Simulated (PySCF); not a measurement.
**r2SCAN/def2-TZVPPD run of HBS (SMILES B=S)**

Aim: the energy change on altering one bond length of HBS at r2SCAN/def2-TZVPPD, from 2 runs. Input form: a Python script.

The calculation is run with PySCF 2.14.0.

1 further run of the same task is left out (set aside as unsound or not needed). Runs told in other sessions of the task aren't counted.

**1. The molecule**

HBS: 3 atoms, total charge 0, spin state singlet. As SMILES, `B=S`. The shape is that of a GFN2-xTB optimisation.

Bond lengths: B1–S2 1.592 Å, B1–H3 1.144 Å. Angles: S2–B1–H3 179.9°.

**2. A single-point energy at r2SCAN/def2-TZVPPD**

Input file input.py:

```python
from pyscf import gto, dft

mol = gto.M(
    atom='''
B     -0.077535    -0.030425     0.269362
S      0.747047     0.276864    -2.607180
H     -0.669530    -0.246439     2.337799
''',
    max_memory=1860,
    verbose=3,
    basis='def2-tzvppd',
    unit='bohr',
)

myscf = dft.RKS(mol, xc='r2scan')
myscf.conv_tol = 1e-10
myscf.grids.level = 5
myscf.kernel()
if not myscf.converged:
    myscf = myscf.newton().run(myscf.mo_coeff, myscf.mo_occ)

e_final = myscf.e_tot
print('E(%s) = %.9f' % ('R2SCAN', e_final))
```

Command:

```
$ OMP_NUM_THREADS=1 python input.py
```

What it wrote:

```text
converged SCF energy = -423.623720094184
E(R2SCAN) = -423.623720094
```

Wall time 17 s (1 thread of Arm Neoverse V1, shared host); peak memory 0.56 GiB.

**3. The distorted shape, same level**

Input file input.xyz:

```xyz
3

B      0.005967     0.001049    -0.021667
S      0.442317     0.163659    -1.543867
H     -0.354300    -0.130410     1.237110
```

Input file run.py:

```python
from pyscf import gto, dft

molecule = gto.M(
    atom='input.xyz',
    verbose=3,
    max_memory=1860,
    basis='def2-tzvppd',
    charge=0,
)

myscf = dft.RKS(molecule, xc='r2scan')
myscf.conv_tol = 1e-10
myscf.grids.level = 5
myscf.kernel()
if not myscf.converged:
    myscf = myscf.newton().run(myscf.mo_coeff, myscf.mo_occ)

etot = myscf.e_tot
print(f'total energy: {etot:.8f} hartree')
```

Command:

```
$ OMP_NUM_THREADS=1 python run.py
```

What it wrote:

```text
converged SCF energy = -423.61614329361
total energy: -423.61614329 hartree
```

Run time: 17 s. Hardware: 1 thread of Arm Neoverse V1, shared host; peak memory 0.56 GiB.

**4. Results**

Level: r2SCAN/def2-TZVPPD.

```
                                                         quantity          value
                                        first shape: total energy  -423.62372 Eh
                                       first shape: dipole moment         1.37 D
                                         first shape: HOMO energy       -7.67 eV
                                         first shape: LUMO energy       -1.86 eV
                                       first shape: HOMO–LUMO gap        5.82 eV
                                    distorted shape: total energy  -423.61614 Eh
                                   distorted shape: dipole moment         1.30 D
                                     distorted shape: HOMO energy       -7.71 eV
                                     distorted shape: LUMO energy       -1.88 eV
                                   distorted shape: HOMO–LUMO gap        5.84 eV
energy change with the B1–H3 bond stretched from 1.144 to 1.316 Å       0.206 eV
```

In words: With the B1–H3 bond stretched from 1.144 to 1.316 Å the energy rises by 0.21 eV (4.8 kcal/mol). The first shape isn't relaxed at this level, so the change isn't measured from a minimum.
